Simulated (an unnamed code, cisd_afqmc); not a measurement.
System: CHCl3, charge 0, singlet. CHCl3 (chloroform, SMILES C(Cl)(Cl)Cl).
B3LYP-D3(BJ)/def2-TZVP minimum from the unnamed code:
```
C
H 1 1.0815
Cl 1 1.7758 2 107.69
Cl 1 1.7758 2 107.69 3 120.00
Cl 1 1.7758 2 107.69 3 -120.00
```
Charge 0, spin multiplicity 1.

Atomisation energy term by term, kcal/mol (programs: unnamed code, cisd_afqmc). Radicals and triplets start from unrestricted determinants; spin-orbit coupling is neglected. Correlated methods leave the cores frozen. Rows without X2C or -DK are non-relativistic. AFQMC/CISD: phaseless, guided by CISD from CCSD amplitudes; bars are statistical, one sigma. Outlying blocks are dropped, and bars are widened where a walk drifts. Over all cases where full CI ran beside it in this data, AFQMC minus full CI had a median of +0.1 mEh and passed +0.4 mEh in a tenth of the cases. CBS(X,Y): correlation extrapolated as X^-3, Hartree-Fock from the larger set (Q,5: extrapolated as (X+1)exp(-9√X)). A bracket is a step between two methods taken in the basis named. 'core' is core correlation in cc-pwCVTZ (1s frozen past Ne), 'X2C' scalar relativity in cc-pVTZ-DK, both at CCSD(T). For partners of very few electrons the exact lower level stands in for a higher one.

| term | basis | kcal/mol |
|---|---|---|
| Hartree-Fock | CBS(cc-pV(Q+d)Z,cc-pV(5+d)Z) | 223.75 |
| CCSD correlation | CBS(cc-pV(Q+d)Z,cc-pV(5+d)Z) | 108.90 |
| (T) | CBS(cc-pV(Q+d)Z,cc-pV(5+d)Z) | 12.41 |
| CCSDT(Q) - CCSD(T) | cc-pV(D+d)Z | 0.41 |
| core correlation | cc-pwCVTZ | 1.52 |
| scalar relativity | X2C, cc-pVTZ-DK | -0.61 |
| minus zero-point energy | B3LYP-D3(BJ)/def2-TZVP, harmonic | -12.36 |
| sum: D0 |  | 334.0 |

The step beyond CCSD(T) by other levels: AFQMC/CISD in cc-pV(T+d)Z 0.81 ± 0.43; AFQMC/CISD in cc-pV(Q+d)Z 1.27 ± 0.27 kcal/mol.
